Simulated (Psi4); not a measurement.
**H2S (hydrogen sulfide) at wB97M-V/cc-pVTZ (sweep point 8)**

Aim: the vertical ionisation energy of H2S (hydrogen sulfide) at wB97M-V/cc-pVTZ (sweep point 8), from 2 runs. 

Program for the calculation: Psi4 1.11.

2 further runs of the same task are left out: 2 set aside as unsound or not needed.

### 1 The structure to begin with

H2S: 3 atoms, total charge 0, spin state singlet. As SMILES, `S`. The coordinates come from a PBE0-D4/def2-TZVP relaxation.

Bond lengths: S1–H2 1.341 Å, S1–H3 1.341 Å. Angles: H2–S1–H3 92.3°.

### 2 The energy at wB97M-V/cc-pVTZ (sweep point 8)

Contents of calc.in:

```
memory 1600 mb

molecule molecule1 {
  0 1
  S      0.93635929    -0.53025715     0.46090420
  H      0.18500419     1.88537975     0.30689152
  H     -1.12136348    -1.35512260    -0.76779572
  units au
  symmetry c1
}

set globals {
  basis cc-pVTZ
  reference rks
  puream true
  scf_type pk
  dft_radial_points 99
  dft_spherical_points 590
}

result, w = energy('wb97m-v', return_wfn=True)
print_variables()
```

Command:

```bash
$ psi4 calc.in calc.out -n 1
```

calc.out:

```text
[...]
  Running in c1 symmetry.
[...]
  Nuclear repulsion =   12.899079527231992
[...]
  Multiplicity = 1
[...]
  Nalpha       = 9
  Nbeta        = 9
[...]
    Number of basis functions: 62
[...]
   @RKS iter   1:  -399.33994042396057   -2.04148e-01   4.46380e-03 DIIS/ADIIS
[...]
   @RKS iter   7:  -399.37856552069343   -4.88768e-09   1.55956e-07 DIIS
[...]
    Orbital Energies [Eh]
    ---------------------
    Doubly Occupied:
       1A    -89.206789     2A     -8.123191     3A     -6.033281
       4A     -6.030450     5A     -6.024829     6A     -0.860286
       7A     -0.540016     8A     -0.463416     9A     -0.358242
[...]
  @RKS Final Energy:  -399.37856552069343
   => Energetics <=
    Nuclear Repulsion Energy =             12.8990795272319918
    One-Electron Energy =                -576.6907694937112865
    Two-Electron Energy =                 184.4957960222222653
    DFT Exchange-Correlation Energy =     -20.1584140364508748
    Empirical Dispersion Energy =           0.0000000000000000
    VV10 Nonlocal Energy =                  0.0757424600145520
    Total Energy =                       -399.3785655206933711
[...]
 Multipole Moments:
 ------------------------------------------------------------------------------------
     Multipole            Electronic (a.u.)      Nuclear  (a.u.)        Total (a.u.)
 ------------------------------------------------------------------------------------
 L = 1.  Multiply by 2.5417464519 to convert [e a0] to [Debye]
 Dipole X            :          1.0807840           -1.4581145           -0.3773305
 Dipole Y            :         -0.5522146            0.7450325            0.1928179
 Dipole Z            :         -0.0000000            0.0000000           -0.0000000
 Magnitude           :                                                    0.4237417
[...]
```

Wall time 21 s (1 thread of AMD EPYC 7B13 (Zen 3), shared host); peak memory 1.2 GiB.

### 3 The doublet cation, same level

Contents of calc.dat:

```
memory 1.6 GB

molecule mol {
  1 2
  S      0.93635929    -0.53025715     0.46090420
  H      0.18500419     1.88537975     0.30689152
  H     -1.12136348    -1.35512260    -0.76779572
  units au
  symmetry c1
}

set basis cc-pVTZ
set reference uks
set puream true
set scf_type pk
set dft_radial_points 99
set dft_spherical_points 590
set maxiter 150

energy("wb97m-v")
```

Command:

```bash
$ psi4 -n 1 calc.dat calc.out
```

calc.out:

```text
[...]
  Running in c1 symmetry.
[...]
  Nuclear repulsion =   12.899079527231992
[...]
  Multiplicity = 2
[...]
  Nalpha       = 9
  Nbeta        = 8
[...]
    Number of basis functions: 62
[...]
   @UKS iter   1:  -398.97417552153996    1.61617e-01   2.78103e-03 DIIS/ADIIS
[...]
   @UKS iter   8:  -398.99599200754994   -1.83678e-08   2.69778e-07 DIIS
[...]
   @S^2 Observed:                7.529147945E-01
[...]
    Orbital Energies [Eh]
    ---------------------
    Alpha Occupied:
       1A    -89.610305     2A     -8.520001     3A     -6.437342
       4A     -6.425674     5A     -6.422562     6A     -1.226922
       7A     -0.873848     8A     -0.804843     9A     -0.741095
    Alpha Virtual:
      10A     -0.189750    11A     -0.169101    12A      0.002890
      13A      0.011559    14A      0.066604    15A      0.076040
      16A      0.085797    17A      0.096833    18A      0.103714
      19A      0.189661    20A      0.253732    21A      0.399701
      22A      0.444929    23A      0.606475    24A      0.635949
      25A      0.670453    26A      0.705936    27A      0.971362
[...]
  @UKS Final Energy:  -398.99599200754994
   => Energetics <=
    Nuclear Repulsion Energy =             12.8990795272319918
    One-Electron Energy =                -570.0118766119433076
    Two-Electron Energy =                 178.0557082338133910
    DFT Exchange-Correlation Energy =     -20.0116428389730210
    Empirical Dispersion Energy =           0.0000000000000000
    VV10 Nonlocal Energy =                  0.0727396823210850
    Total Energy =                       -398.9959920075499440
[...]
 Multipole Moments:
 ------------------------------------------------------------------------------------
     Multipole            Electronic (a.u.)      Nuclear  (a.u.)        Total (a.u.)
 ------------------------------------------------------------------------------------
 L = 1.  Multiply by 2.5417464519 to convert [e a0] to [Debye]
 Dipole X            :          0.8851223           -1.4581145           -0.5729922
 Dipole Y            :         -0.4522714            0.7450325            0.2927611
 Dipole Z            :          0.0000000            0.0000000            0.0000000
 Magnitude           :                                                    0.6434509
[...]
```

Run time: 28 s. Hardware: 1 thread of AMD EPYC 7B13 (Zen 3), shared host; peak memory 1.2 GiB.

### 4 Summary of results

At wB97M-V/cc-pVTZ (sweep point 8):

| quantity | value |
| --- | --- |
| singlet H2S: total energy | -399.37857 Eh |
| singlet H2S: dipole moment | 1.08 D |
| singlet H2S: HOMO energy | -9.75 eV |
| singlet H2S: LUMO energy | 2.38 eV |
| singlet H2S: HOMO–LUMO gap | 12.13 eV |
| doublet cation: total energy | -398.99599 Eh |
| doublet cation: HOMO energy (highest over α and β) | -20.17 eV |
| doublet cation: LUMO energy (lowest over α and β) | -11.00 eV |
| doublet cation: ⟨S²⟩ | 0.753 |
| vertical ionisation energy (to the doublet cation) | 10.410 eV |

What this shows: The vertical ionisation energy comes to 10.41 eV (240 kcal/mol). The negative HOMO energy of the first species, 9.75 eV, lies 0.66 eV below that difference.
